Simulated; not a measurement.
Results of revPBE (PAW) for Al2CdS4 (I-4, No. 82).

Run with plane-wave cutoff 520 eV, scalar-relativistic PAW data made under PBE.

Computed at the level's own relaxed cell.

### Question
Give the computed equilibrium volume per atom, equilibrium lattice constant a and lattice parameter c.

### Answer

* **equilibrium volume per atom**: 24.10 Å³/atom
* **equilibrium lattice constant a**: 5.707 Å
* **lattice parameter c**: 10.360 Å

Note: the volume lies 6 % above that of the published cell; the bulk modulus comes from volumes at which shape and atoms were relaxed.

Computed values are for the static lattice.

The result took around 21 core-minutes (rough).
